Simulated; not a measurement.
# triplet AlH3S at 4 levels

We compute a comparison of 4 runs (U-wB97M-V/STO-3G, U-wB97X/STO-3G, UPBE0/STO-3G, UCCSD/STO-3G) of triplet AlH3S. 

The results are computed with an electronic-structure code.

52 further runs of the same task are left out: 52 set aside as unsound or not needed.

## (1) Starting point

AlH3S has 5 atoms, charge 0, and is taken as a triplet. SMILES of the parent species: `[AlH2][SH]`. The shape is that of a PBE0-D4/def2-TZVP optimisation. That shape belongs to the parent species and isn't relaxed for this state.

Bond lengths: Al1–S2 2.181 Å, Al1–H3 1.579 Å, Al1–H4 1.581 Å, S2–H5 1.344 Å. Angles: Al1–S2–H5 93.7°, S2–Al1–H3 116.5°, S2–Al1–H4 118.9°, H3–Al1–H4 124.6°.

## (2) A single-point energy at U-wB97M-V/STO-3G (run 1)

The input, in.yaml:

```yaml
crystal:
  periodic: [false, false, false]
  atoms:
    - {symbol: Al, position_ang: [-0.616100, -0.064200, -0.181700]}
    - {symbol: S, position_ang: [1.129100, -0.343100, 1.096600]}
    - {symbol: H, position_ang: [-1.981700, -0.650100, 0.351100]}
    - {symbol: H, position_ang: [-0.441100, 0.696000, -1.556400]}
    - {symbol: H, position_ang: [1.959700, 0.287800, 0.249000]}
basis:
  gaussian: {orbitals: STO-3G}
magnetization: {spin_polarized: true, initial_magnetization: 2}
hamiltonian: {xc: {name: wB97M-V}}
accuracy: high
```

Run with:

```console
$ dft run in.yaml --threads 1 --pin off --max-ram 2610MiB --events-out events.jsonl --progress --plain --runs-dir runs
```

Log:

```text
Warning: RAYON_NUM_THREADS=1 ignored (pool sized by the plan → 1); use --threads N
Functional definition: wB97M-V
  name "wB97M-V"
  parameter omega = 0.3/bohr
  parameter cx = 0.15
  parameter cx01 = 1.007
  parameter cx10 = 0.259
  parameter css00 = 0.443
  parameter css04 = -1.437
  parameter css10 = -4.535
  parameter css20 = -3.390
  parameter css43 = 4.278
  parameter cos00 = 1.000
  parameter cos10 = 1.358
  parameter cos20 = 2.924
  parameter cos21 = -8.812
  parameter cos60 = -1.390
  parameter cos61 = 9.142
  parameter b = 6.0
  parameter c = 0.01
  gx(w, u) = 1 - cx + cx01*u + cx10*w
  gss(w, u) = css00 + css04*u^4 + css10*w + css20*w^2 + css43*w^4*u^3
  gos(w, u) = cos00 + cos10*w + (cos20 + cos21*u)*w^2 + (cos60 + cos61*u)*w^6
  exchange = spin_sum(e_x_unif_sr(omega)*gx(b97_w, b97_u_x)) + cx*exact_x_sr(omega) + exact_x_lr(omega)
  correlation = spin_sum(e_c_pw_mod_same_spin*gss(b97_w, b97_u_same))
      + integral(e_c_pw_mod_opposite_spin*gos(b97_w_opposite, b97_u_opposite)) + vv10(b, c)
363 factors; integrals over basis functions are off by at most 8.9e-9 eV
145 factors; integrals over basis functions are off by at most 1.4e-9 eV
mean field evaluation 1: about -17272.8915 eV, gradient 1.1e1 eV
mean field evaluation 2: about -17274.5919 eV, gradient 3.1e0 eV
mean field evaluation 4: about -17274.7257 eV, gradient 4.6e-1 eV
mean field evaluation 8: about -17274.7345 eV, gradient 1.0e-1 eV
mean field evaluation 16: about -17274.7359 eV, gradient 1.6e-4 eV
mean field evaluation 32: about -17275.7681 eV, gradient 4.7e-1 eV
mean field -17275.79074549 eV, -634.8735999452 hartree, gradient 1.1e-8 eV, S^2 2.004962; 6 other end points of the search recorded, 0 dependent functions left out
reference -17275.79074799 eV, -634.8736000372 hartree; 17, 15 occupied and 4, 6 virtual orbitals, 363 factors
Total energy: -17275.79074799 eV, -634.8736000372 hartree
```

Wall time 39 s (1 thread of Arm Neoverse V1, shared host); peak memory 0.54 GiB.

## (3) The energy at U-wB97X/STO-3G (run 2)

The input, job.yaml:

```yaml
crystal:
  periodic: [false, false, false]
  atoms:
    - {symbol: Al, position_ang: [-0.616100, -0.064200, -0.181700]}
    - {symbol: S, position_ang: [1.129100, -0.343100, 1.096600]}
    - {symbol: H, position_ang: [-1.981700, -0.650100, 0.351100]}
    - {symbol: H, position_ang: [-0.441100, 0.696000, -1.556400]}
    - {symbol: H, position_ang: [1.959700, 0.287800, 0.249000]}
basis:
  gaussian:
    orbitals: STO-3G
magnetization:
  spin_polarized: true
  initial_magnetization: 2
hamiltonian:
  xc: {name: wB97X}
accuracy: high
```

Run with:

```console
$ dft run job.yaml --threads 1 --pin off --max-ram 2610MiB --events-out events.jsonl --progress --plain --runs-dir runs
```

Log (excerpt; [...] marks lines left out):

```text
Warning: RAYON_NUM_THREADS=1 ignored (pool sized by the plan → 1); use --threads N
Functional definition: wB97X
  name "wB97X"
[...]
      + exact_x_lr(omega)
[...]
      + integral(e_c_pw_opposite_spin*poly(b97_u_opposite, 1, cos1, cos2, cos3, cos4))
363 factors; integrals over basis functions are off by at most 8.9e-9 eV
145 factors; integrals over basis functions are off by at most 1.4e-9 eV
[...]
mean field -17274.34643453 eV, -634.8205224963 hartree, gradient 1.6e-8 eV, S^2 2.007543; 6 other end points of the search recorded, 0 dependent functions left out
reference -17274.34643301 eV, -634.8205224407 hartree; 17, 15 occupied and 4, 6 virtual orbitals, 363 factors
Total energy: -17274.34643301 eV, -634.8205224407 hartree
```

It took 15 s on 1 thread of Arm Neoverse V1, shared host; peak memory 0.43 GiB.

Run 3 isn't shown in full; the table further down has it.

## (4) A single-point energy at UCCSD/STO-3G (run 4)

The input, run.yaml:

```yaml
crystal:
  periodic: [false, false, false]
  atoms:
    - symbol: Al
      position_ang: [-0.616100, -0.064200, -0.181700]
    - symbol: S
      position_ang: [1.129100, -0.343100, 1.096600]
    - symbol: H
      position_ang: [-1.981700, -0.650100, 0.351100]
    - symbol: H
      position_ang: [-0.441100, 0.696000, -1.556400]
    - symbol: H
      position_ang: [1.959700, 0.287800, 0.249000]
basis:
  gaussian:
    orbitals: STO-3G
magnetization:
  spin_polarized: true
  initial_magnetization: 2
correlation:
  method: ccsd
  frozen_orbitals: {Al: 5, H: 0, S: 5}
accuracy: high
scf:
  omitted_lower_state_checks: [cluster_reference, increment]
```

Run with:

```console
$ dft run run.yaml --threads 1 --pin off --max-ram 2610MiB --events-out events.jsonl --progress --plain --runs-dir runs
```

Log:

```text
Warning: RAYON_NUM_THREADS=1 ignored (pool sized by the plan → 1); use --threads N
[... 15 lines left out ...]
10 core orbitals not correlated: weight in the atoms' cores, before any rotation towards them, 0.999 or more for the frozen orbitals, at most 0.000 for the correlated occupied ones
[... 35 lines left out ...]
Total energy: -17245.83273927 eV, -633.7726635227 hartree
Checks for a lower state left out: cluster_reference, increment
```

It took 0.52 s on 1 thread of Arm Neoverse V1, shared host.

## (5) The series

```
run             level  frozen core orbitals  energy (Eh)   ⟨S²⟩  wall time
  1  U-wB97M-V/STO-3G                     –  -634.873600  2.005       39 s
  2    U-wB97X/STO-3G                     –  -634.820522  2.008       15 s
  3      UPBE0/STO-3G                     –  -634.590442  2.004      4.8 s
  4      UCCSD/STO-3G                    10  -633.772664  2.035     0.52 s
```

## (6) Outcome

| quantity | value |
| --- | --- |
| run 4: total energy | -633.77266 Eh |
| run 4: correlation energy (10 core orbitals frozen) | -69.4 mEh |
| run 4: ⟨S²⟩ of the reference determinant | 2.035 |
| run 4: T1 diagnostic | 0.010 |

**Reading.** Totals of different functionals can't be ranked against each other. In runs 1, 2, 3, 4 the basis is minimal, so the values are rough. All runs together took 59 s, the longest 39 s.
